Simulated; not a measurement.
The input, for the program:

```yaml
crystal:
  periodic: [false, false, false]
  atoms:
    - {symbol: N, position_ang: [0.000000, 0.000000, 0.030823]}
    - {symbol: C, position_ang: [0.000000, 0.000000, -1.132645]}
    - {symbol: H, position_ang: [0.000000, 0.000000, 1.101823]}
basis:
  gaussian: {orbitals: 6-31G}
magnetization: {spin_polarized: true, initial_magnetization: 0}
correlation: {method: ccsd_t, electrons: outside_noble_gas}
scf: {omitted_lower_state_checks: [cluster_reference]}
multiplicity: 3
```

```sh
$ dft run in.yaml --threads 1 --pin off --events-out ev --progress --plain --max-ram 2393MiB
```

(1) One thing in this input was set wrong on purpose, beside settings that are merely unusual. What is the gravest fault, and what does the program do?

Answers

(1) Unknown input key. How the run ends: refused.
```
Error: YAML parse error: error: line 12 column 1: unknown field `multiplicity`, expected one of crystal, accuracy, basis, kpoints, hamiltonian, magnetization, projection, total_charge, correlation, batch, efield, external_charges, scf, relax, neb, saddle, md, ramp, phonons, dielectric, real_time, elastic, magnetic_configurations, gw, evaluate, workflow, output, checkpoint, execution
  --> <input>:12:1
   |
10 | correlation: {method: ccsd_t, electrons: outside_noble_gas}
11 | scf: {omitted_lower_state_checks: [cluster_reference]}
12 | multiplicity: 3
   | ^ unknown field `multiplicity`, expected one of crystal, accuracy, basis, kpoints, hamiltonian, magnetization, projection, total_charge, correlation, batch, efield, external_charges, scf, relax, neb, saddle, md, ramp, phonons, dielectric, real_time, elastic, magnetic_configurations, gw, evaluate, workflow, output, checkpoint, execution
```

The CCSD(T)/6-31G run behind this (3 atoms in its input) lasted 0.03 s of wall time on one thread of Arm Neoverse V1. The host was shared, so the time is rough. The program was a development build.
